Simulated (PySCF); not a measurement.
Species: C₃H₇NO₂.
Atom-mapped SMILES: `[CH3:1][CH2:2][CH2:3][N+:4](=[O:5])[O-:6]` (hydrogens: H7, H8, H9 on C1; H10, H11 on C2; H12, H13 on C3)

The calculation used PBE0-D3(BJ)/def2-SVP geometry optimisation, gas phase (PySCF 2.14.0).

Question: Give the optimised bond lengths and angles.

Answer: 
```
               bond  length (Å)
              C1–C2       1.520
              C2–C3       1.512
              C3–N4       1.502
       N4=O5, N4–O6       1.208
C1–H7, C1–H8, C1–H9       1.101
     C2–H10, C2–H11       1.101
     C3–H12, C3–H13       1.099
```

Bonds in one row agree within 0.01 Å and their mean is given. A selection of angles:
```
     angle  degrees
  C2–C1–H7    110.9
  H7–C1–H8    107.7
  C1–C2–C3    113.7
 C1–C2–H10    110.4
 C3–C2–H10    106.9
H10–C2–H11    106.7
  C2–C3–N4    112.6
 C2–C3–H12    113.6
 C2–C3–H13    111.9
 N4–C3–H12    105.2
 N4–C3–H13    104.4
H12–C3–H13    108.4
  C3–N4–O5    117.5
  O5–N4–O6    125.7
```

Dihedral angles: C1–C2–C3–N4 64° (synclinal); C2–C3–N4–O5 34° (synclinal). The mirror-image conformer, all signs reversed, is as good.

N4 (nitro nitrogen) is planar (angles 125.7°, 117.5° and 116.8°, sum 360.0°, 0.01 Å off the plane of its three neighbours). Of the pairs four or more bonds apart, O5···H11 is among the closest relative to their van der Waals radii: 2.52 Å, 93 % of the sum of Bondi's values.

Point group: C1 (no symmetry element, even within 0.4 Å). Whether it is a minimum is left open (no frequencies). One conformer, not necessarily the lowest.

The run took 2.2 min of wall time on an AMD EPYC 7R43 with one thread, no GPU, shared host, and the process peaked at 0.52 GiB of memory. That covers the optimisation of the geometry.
